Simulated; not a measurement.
# CH₅ (doublet): inputs that go wrong at distance H1–H2 along a hydrogen transfer = 1.229 Å

1 input is run for CH₅ (doublet) as typed; the log has to tell whether the result can be used and what must change.

Computed with an electronic-structure code, Gaussian basis. Level: the settings change from run to run.

8 further runs of the same task are left out: 1 for a mislabelled method, 6 that didn't finish, 1 set aside as unsound or not needed.

**1. The system**

The geometry derives from fragments relaxed apart (PBE0/def2-TZVP) and kept rigid, so it is no stationary point. A hydrogen atom is moved between rigid fragments.

6 atoms, charge 0, spin multiplicity 2.

Atoms are counted from 1 here; the program's logs count them from 0.

Bond lengths: H2–C3 1.090 Å, C3–H4 1.080 Å, C3–H5 1.080 Å, C3–H6 1.080 Å. Angles: H2–C3–H4 90.0°, H2–C3–H5 90.0°, H2–C3–H6 90.0°, H4–C3–H5 120.0°, H4–C3–H6 120.0°, H5–C3–H6 120.0°.

**2. Try 1**

in.yaml reads:

```yaml
crystal:
  periodic: [false, false, false]
  atoms:
    - {symbol: H, position_ang: [-2.117476, 0.000000, 0.000000]}
    - {symbol: H, position_ang: [-0.888476, 0.000000, 0.000000]}
    - {symbol: C, position_ang: [0.201524, 0.000000, 0.000000]}
    - {symbol: H, position_ang: [0.201524, -1.080023, 0.000000]}
    - {symbol: H, position_ang: [0.201524, 0.540011, 0.935327]}
    - {symbol: H, position_ang: [0.201524, 0.540012, -0.935327]}
basis:
  gaussian: {orbitals: STO-3G}
magnetization: {spin_polarized: false, initial_magnetization: 1}
correlation: {method: mrci, electrons: valence}
```

Command:

```bash
$ dft run in.yaml --threads 1 --pin off --events-out ev --progress --plain --max-ram 2393MiB
```

Output:

```text
Error: YAML parse error: error: line 13 column 23: unknown variant `mrci`, expected one of mp2, rpa, ccsd, ccsd_t, bccd, bccd_t, ccsdt, ccsdt_q, ccsdt_q_b, ccsdtq, fci, sc_nevpt2, fic_nevpt4_sd, fic_mrcisd_q, fic_mrcisd_q_relaxed
  --> <input>:13:23
   |
11 |   gaussian: {orbitals: STO-3G}
12 | magnetization: {spin_polarized: false, initial_magnetization: 1}
13 | correlation: {method: mrci, electrons: valence}
   |                       ^ unknown variant `mrci`, expected one of mp2, rpa, ccsd, ccsd_t, bccd, bccd_t, ccsdt, ccsdt_q, ccsdt_q_b, ccsdtq, fci, sc_nevpt2, fic_nevpt4_sd, fic_mrcisd_q, fic_mrcisd_q_relaxed
```

Run time: 0.03 s. Hardware: 1 thread of Intel Xeon Platinum 8488C, shared host.

**Diagnosis.** The run was refused. The method's name isn't one that the program knows. Fix: name one from the list in the message.

**3. Summary**

| try | level | ended | cause | time |
| --- | --- | --- | --- | --- |
| 1 | 'mrci'/STO-3G | refused | the method's name isn't one that the program knows | 0.03 s |

1 refused.
